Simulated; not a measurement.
Job for the program: R-CCSD(T)/aug-cc-pV(T+d)Z on CH3Cl (SMILES CCl). Files ending in .json are basis or fitting sets from the Basis Set Exchange.

Input:
```yaml
crystal:
  periodic: [false, false, false]
  atoms:
    - {symbol: C, position_ang: [0.49287274, 0.36851657, 3.91508843]}
    - {symbol: Cl, position_ang: [-0.76649666, -0.89924507, 3.73131800]}
    - {symbol: H, position_ang: [0.06097768, 1.19747109, 4.46765888]}
    - {symbol: H, position_ang: [1.32826172, -0.06031537, 4.46030667]}
    - {symbol: H, position_ang: [0.79855871, 0.68266889, 2.92201754]}
basis:
  gaussian:
    orbitals: aug-cc-pV_T+d_Z.json
magnetization: {spin_polarized: false}
correlation: {method: ccsd_t, electrons: outside_noble_gas}
scf: {lower_state_search: off}
```

The head of its log:

```
WARN dft: RAYON_NUM_THREADS=1 ignored (pool sized by the plan → 1); use --threads N
Functional definition: HF
these checks for a lower state are left out or cut short: stability, starts, cluster_reference, orbital_swaps, neighbouring_geometries, increment
integrals: 0.51 GiB planned
958 factors; integrals over basis functions are off by at most 8.2e-4 eV
mean field: 0.35 GiB planned
mean field evaluation 1: about -13581.8337 eV, gradient 1.6e1 eV
mean field evaluation 2: about -13581.8344 eV, gradient 1.6e1 eV
mean field evaluation 4: about -13582.5447 eV, gradient 1.8e0 eV
mean field evaluation 8: about -13582.5552 eV, gradient 4.8e-5 eV
mean field -13582.55523485 eV, -499.1496982942 hartree, gradient 4.9e-6 eV, S^2 0.000000; 0 other end points of the search recorded, 0 dependent functions left out
6 core orbitals not correlated
reference -13582.55523485 eV, -499.1496982942 hartree; 7, 7 occupied and 157, 157 virtual orbitals, 958 factors
```

### Question
Give the final energy of this run.

### Answer
-499.5779 hartree (reference determinant -499.1497, T1 diagnostic 0.008).
